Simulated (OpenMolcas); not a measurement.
**A workflow on N2 (nitrogen)**

Wanted: the energy (UHF/STO-3G), then a single-point energy (CASSCF(4,4)/STO-3G), then the energy (CASPT2(4,4)/STO-3G), then the energy (SC-NEVPT2(4,4)/STO-3G), then a single-point energy (MRCI(4,4)/STO-3G) of N2 (nitrogen). 

Program for the calculation: OpenMolcas 26.06.

2 further runs of the same task are left out: 1 for a known fault of the program, 1 set aside as unsound or not needed.

## 1. Starting point

N2: 2 atoms, total charge 0, spin state singlet. As SMILES, `N#N`. The N1–N2 distance was set to 1.362 Å, away from the relaxed value.

Bond lengths: N1–N2 1.362 Å.

## 2. A single-point energy at UHF/STO-3G (run 1)

File input.xyz:

```xyz
2

N      0.698209    -0.225437     0.359679
N     -0.465500     0.150300    -0.239800
```

File step1.input:

```
&GATEWAY
BASLIB
$CurrDir
COORD
input.xyz
BASIS
STO-3G
GROUP
NoSym
&SEWARD
&SCF
UHF
SCRAMBLE
0.25
PRORBITALS
1 1
```

The basis set STO-3G is read from a file made from the Basis Set Exchange's data (not shown).

Command:

```console
export MOLCAS_MEM=1860
pymolcas step1.input > step1.log
```

Output (excerpt; [...] marks lines left out):

```text
--- Start Module: gateway ---
[...]
--- Stop Module: gateway /rc=_RC_ALL_IS_WELL_ ---
--- Start Module: seward ---
[...]
      Basis functions           10
--- Stop Module: seward /rc=_RC_ALL_IS_WELL_ ---
--- Start Module: scf ---
[...]
       Convergence after  23 Iterations
[...]
::    Total SCF energy                               -107.4836713003
[...]
      Total spin, S                                     0.7867050888
[...]
      Total electronic charge=   14.000000
      Total            charge=   -0.000000
[...]
      Dipole Moment (debye):
      Origin of the operator (angstrom)=    0.1164   -0.0376    0.0599
                   X=  1.9552E-05               Y=  2.7621E-05               Z= -1.4636E-05           Total=  3.6870E-05
      Quadrupole Moment (debye*angstrom):
[...]
--- Stop Module: scf /rc=_RC_ALL_IS_WELL_ ---
[...]
```

Wall time 1.6 s (1 thread of Arm Neoverse V2, shared host); peak memory 0.37 GiB.

## 3. The energy at CASSCF(4,4)/STO-3G (run 2)

input.xyz is that of step 2.

File step2.input:

```
&GATEWAY
 BASLIB=$CurrDir
 COORD=input.xyz
 BASIS=STO-3G
 GROUP=NoSym

&SEWARD

&RASSCF
 FILEORB=$CurrDir/step1.UnaOrb
 SPIN=1
 NACTEL=4 0 0
 INACTIVE=5
 RAS2=4
 ORBLISTING=Nothing
 ORBAPPEAR=Compact
```

The basis set STO-3G is read from a file made from the Basis Set Exchange's data (not shown).

Command:

```console
export MOLCAS_MEM=1860
pymolcas step2.input > step2.log
```

Output (excerpt; [...] marks lines left out):

```text
--- Start Module: gateway ---
[...]
--- Stop Module: gateway /rc=_RC_ALL_IS_WELL_ ---
--- Start Module: seward ---
[...]
      Basis functions           10
--- Stop Module: seward /rc=_RC_ALL_IS_WELL_ ---
--- Start Module: rasscf ---
[...]
      Number of active orbitals                  4
[...]
      Spin quantum number                      0.0
[...]
      Active orbitals                            4
[...]
      Number of CSFs                            20
[...]
      Number of root(s) required                 1
[...]
      Convergence after  5 iterations
[...]
      printout of CI-coefficients larger than  0.05 for root  1
      energy=    -107.564982
      conf/sym  1111     Coeff  Weight
             1  2200  -0.90529 0.81956
             6  2020   0.23948 0.05735
            10  udud  -0.20608 0.04247
            14  0202   0.23948 0.05735
            15  uudd  -0.06863 0.00471
            20  0022  -0.12778 0.01633
      Natural orbitals and occupation numbers for root  1
      sym 1:   1.803228   1.803228   0.196772   0.196772
      ************************************************************************************************************************
      *                                                    Final results                                                     *
[...]
::    RASSCF root number  1 Total energy:   -107.56498179
[...]
      Total electronic charge=   14.000000
      Total            charge=   -0.000000
[...]
      Dipole Moment (debye):
      Origin of the operator (angstrom)=    0.1164   -0.0376    0.0599
                   X= -9.1124E-06               Y= -1.3988E-05               Z=  7.2515E-06           Total=  1.8202E-05
      Quadrupole Moment (debye*angstrom):
[...]
--- Stop Module: rasscf /rc=_RC_ALL_IS_WELL_ ---
[...]
```

It took 1.3 s on 1 thread of Arm Neoverse V2, shared host; peak memory 0.37 GiB.

## 4. The energy at CASPT2(4,4)/STO-3G (run 3)

input.xyz is that of step 3.

File step3.inp:

```
&gateway
 baslib=$CurrDir
 coord=input.xyz
 basis=STO-3G
 group=NoSym

&seward

&rasscf
 fileorb=$CurrDir/step2.RasOrb
 spin=1
 nactel=4 0 0
 inactive=5
 ras2=4
 orblisting=Nothing
 orbappear=Compact

&caspt2
 imaginary=0.1
 frozen=2
```

The basis set STO-3G is read from a file made from the Basis Set Exchange's data (not shown).

Command:

```console
export MOLCAS_MEM=1860
pymolcas step3.inp > step3.log
```

Output:

```text
--- Start Module: gateway ---

                                              &GATEWAY

                       available to each process: 1.9 GB of memory, 1 thread

 Basis Set     1 Label: N.STO-3G
 Basis set is read from library:.
 basistype.tbl is not found

++    Symmetry information:
      ---------------------

                    Character Table for C1

                             E
                    a        1  x, y, xy, Rz, z, xz, Ry, yz, Rx, I
--

++    Basis set information:
      ----------------------

      Basis set label: N.STO-3G.........

      Electronic valence basis set:
      ------------------
      Associated Effective Charge   7.000000 au
      Associated Actual Charge      7.000000 au
      Nuclear Model: Point charge

      Shell  nPrim  nBasis  Cartesian Spherical Contaminant
         s       6       2        X
         p       3       1        X
--

++    Molecular structure info:
      -------------------------

                    ************************************************
                    **** Cartesian Coordinates / bohr, angstrom ****
                    ************************************************

     Center  Label                x              y              z                     x              y              z
        1      N1               1.319424      -0.426014       0.679695              0.698209      -0.225437       0.359679
        2      N2              -0.879668       0.284026      -0.453156             -0.465500       0.150300      -0.239800
--

            Nuclear Potential Energy             19.03934252 au

--- Stop Module: gateway /rc=_RC_ALL_IS_WELL_ ---

--- Start Module: seward ---

                                              &SEWARD

                       available to each process: 1.9 GB of memory, 1 thread

               SEWARD will generate:
                  Multipole Moment integrals up to order  2
                  Kinetic Energy integrals
                  Nuclear Attraction integrals (point charge)
                  One-Electron Hamiltonian integrals
                  Velocity integrals
                  Orbital angular momentum around (  0.2199  -0.0710   0.1133 )
                  Velocity quadrupole around (  0.2199  -0.0710   0.1133 )
                  Two-Electron Repulsion integrals

                   Integrals are discarded if absolute value <: 1.00E-14
                   Integral cutoff threshold is set to       <: 1.00E-16

            Nuclear Potential Energy             19.03934252 au

      Basis set specifications :
      Symmetry species         a
      Basis functions           10

--- Stop Module: seward /rc=_RC_ALL_IS_WELL_ ---

--- Start Module: rasscf ---

                                              &RASSCF

                       available to each process: 1.9 GB of memory, 1 thread

      Header of the ONEINT file:
      --------------------------

      OrdInt status: non-squared

      Cartesian coordinates in angstrom:
      -----------------------------------------------------
      No.  Label        X            Y            Z
      -----------------------------------------------------
       1   N1         0.69820900  -0.22543700   0.35967900
       2   N2        -0.46550000   0.15030000  -0.23980000
      -----------------------------------------------------
      Nuclear repulsion energy =   19.03934252

++    Wave function specifications:
      -----------------------------

      Number of closed shell electrons          10
      Number of electrons in active shells       4
      Max number of holes in RAS1 space          0
      Max nr of electrons in RAS3 space          0
      Number of inactive orbitals                5
      Number of active orbitals                  4
      Number of secondary orbitals               1
      Spin quantum number                      0.0
      State symmetry                             1
--

++    Orbital specifications:
      -----------------------

      Symmetry species                           1
                                                 a
      Frozen orbitals                            0
      Inactive orbitals                          5
      Active orbitals                            4
      RAS1 orbitals                              0
      RAS2 orbitals                              4
      RAS3 orbitals                              0
      Secondary orbitals                         1
      Deleted orbitals                           0
      Number of basis functions                 10
--

++    CI expansion specifications:
      ----------------------------

      Number of CSFs                            20
      Number of spin combinations               21
      Number of determinants                    36
      Number of root(s) required                 1
      Root chosen for geometry opt.              1
      CI root used                               1

      highest root included in the CI            1
      max. size of the explicit Hamiltonian     20
--

++    Optimization specifications:
      ----------------------------

      RASSCF algorithm: Conventional
      Maximum number of macro iterations       200
      Maximum number of SX iterations          100
      Threshold for RASSCF energy            1.000E-08
      Threshold for max MO rotation          1.000E-01
      Threshold for max BLB element          1.000E-04
      Level shift parameter                  5.000E-01
      Make Quasi-Newton update
--

      The MO-coefficients are taken from the file:
      step2.RasOrb
      Title: RASSCF average (pseudo-natural) orbitals

      Total molecular charge    0.00

      ************************************************************************************************************************
      *                                            Wave function control section                                             *
      ************************************************************************************************************************

                                         RASSCF iterations: Energy and convergence statistics
                                         ----------------------------------------------------

          iter iter root      energy       change     param      element    value   shift minimum  type update hh:mm:ss
 Nr of preliminary CI iterations:   1
        1   1    2    1  -107.56498179    0.00E+00   6.29E-06    5   7 1 -1.40E-06   0.00   0.00    SX    NO    0:00:00
        2   1    2    1  -107.56498179   -2.94E-11   4.77E-06    8  10 1 -1.09E-06   0.00   0.00    SX    NO    0:00:00
        3   1    2    1  -107.56498179   -1.77E-11   3.65E-06    8  10 1 -8.71E-07   0.00   0.00    SX    NO    0:00:00
        4   1    2    1  -107.56498179   -1.07E-11   2.82E-06    8  10 1 -6.91E-07   0.00   0.00    SX    NO    0:00:00
      Convergence after  4 iterations
        5   1    2    1  -107.56498179   -6.72E-12   2.82E-06    8  10 1 -5.46E-07   0.00   0.00    SX    NO    0:00:00

      ************************************************************************************************************************
                                                      Wave function printout:
                       occupation of active orbitals, and spin coupling of open shells (u,d: Spin up or down)
      ************************************************************************************************************************

      Note: transformation to natural orbitals
      has been made, which may change the order of the CSFs.

      printout of CI-coefficients larger than  0.05 for root  1
      energy=    -107.564982
      conf/sym  1111     Coeff  Weight
             1  2200  -0.90529 0.81956
             6  2020   0.23948 0.05735
            10  udud  -0.20608 0.04247
            14  0202   0.23948 0.05735
            15  uudd  -0.06863 0.00471
            20  0022  -0.12778 0.01633

      Natural orbitals and occupation numbers for root  1
      sym 1:   1.803228   1.803228   0.196772   0.196772

      ************************************************************************************************************************
      *                                                    Final results                                                     *
      ************************************************************************************************************************

++    Final optimization conditions:
      ------------------------------

      Average CI energy                            -107.56498179
      RASSCF energy for state  1                   -107.56498179
      Super-CI energy                                -0.00000000
      RASSCF energy change                           -0.00000000
      Max change in MO coefficients              -1.919E-06
      Max non-diagonal density matrix element     2.819E-06
      Maximum BLB matrix element                 -5.461E-07
      (orbital pair   8,  10 in symmetry   1)
      Norm of electronic gradient            8.101E-07
--

      Final state energy(ies):
      ------------------------

::    RASSCF root number  1 Total energy:   -107.56498179
      Von Neumann Entropy (Root   1) =  0.92772

      Mulliken population analysis for root number:  1
      -----------------------------------------------

++    Molecular charges:
      ------------------

      Mulliken charges per centre
      ---------------------------

                N1      N2
      Total    7.0000  7.0000

      N-E     -0.0000  0.0000

      Total electronic charge=   14.000000

      Total            charge=   -0.000000
--

      Expectation values of various properties for root number:  1
      -----------------------------------------------------------

++    Molecular properties:
      ---------------------

      Charge (e):
                      =   -0.0000
      Dipole Moment (debye):
      Origin of the operator (angstrom)=    0.1164   -0.0376    0.0599
                   X= -2.6440E-06               Y= -4.2761E-06               Z=  2.2885E-06           Total=  5.5239E-06
      Quadrupole Moment (debye*angstrom):
      Origin of the operator (angstrom)=    0.1164   -0.0376    0.0599
                  XX= -1.1018E+01              XY=  5.7260E-01              XZ= -9.1356E-01              YY= -9.4292E+00
                  YZ=  2.9497E-01              ZZ= -9.7149E+00
      In traceless form (debye*angstrom)
                  XX= -1.4457E+00              XY=  8.5889E-01              XZ= -1.3703E+00              YY=  9.3713E-01
                  YZ=  4.4245E-01              ZZ=  5.0853E-01
--

      Average orbitals are written to the RASORB file
      Natural orbitals for root   1 are written to the RASORB.1 file
      Spin density orbitals for root   1 are written to the SPDORB.1 file

--- Stop Module: rasscf /rc=_RC_ALL_IS_WELL_ ---

--- Start Module: caspt2 ---

                                              &CASPT2

                       available to each process: 1.9 GB of memory, 1 thread

 ###############################################################################
 ###    WARNING: User changed nr of frozen orbitals.                         ###
 ###############################################################################

++    Wave function specifications:
      -----------------------------

      Number of closed shell electrons           6
      Number of electrons in active shells       4
      Max number of holes in RAS1 space          0
      Max number of electrons in RAS3 space      0
      Number of inactive orbitals                3
      Number of active orbitals                  4
      Number of secondary orbitals               1
      Spin quantum number                      0.0
      State symmetry                             1
      Number of CSFs                            20
      Number of CASSCF root(s) available         1
      CASPT2 state passed to geometry opt.       1
      A file JOBMIX will be created
      This is a CASSCF or RASSCF reference function
--

++    Orbital specifications:
      -----------------------

      Symmetry species                           1
                                                 a
      Frozen orbitals                            2
      Inactive orbitals                          3
      Active orbitals                            4
      Secondary orbitals                         1
      Deleted orbitals                           0
      Number of basis functions                 10
--

++    CASPT2 specifications:
      ----------------------

      Type of calculation                        SS-CASPT2
      Fock operator                              state-specific
      IPEA shift                                 0.25
      Real shift                                 0.00
      Imaginary shift                            0.10
      The input orbitals will be transformed to quasi-canonical
--

--------------------------------------------------------------------------------
 Estimated memory requirements:
  POLY3 :                   250840
  RHS:                      252592
  SIGMA :                   250768
  PRPCTL:                        0
 Available workspace:    232490338

++ CASPT2 computation for group   1

********************************************************************************
 Multi-State initialization phase begins for group   1
--------------------------------------------------------------------------------
********************************************************************************
 Compute H0 matrices for state    1
--------------------------------------------------------------------------------
--------------------------------------------------------------------------------
 H0 matrices have been computed.

********************************************************************************
  CASPT2 EQUATION SOLUTION
--------------------------------------------------------------------------------
 Invalid disk address                    -8
 I/O error in DaFile_checkarg
 Unit =                    45

--- Stop Module: caspt2 /rc=-6 ---

.########################.
.# Non-zero return code #.
.########################.

    Timing: Wall=1.17 User=0.91 System=0.26
```

It took 1.4 s on 1 thread of Arm Neoverse V2, shared host; peak memory 0.37 GiB.

The job broke off with an error.

(Part 1 of 2 ends here.)
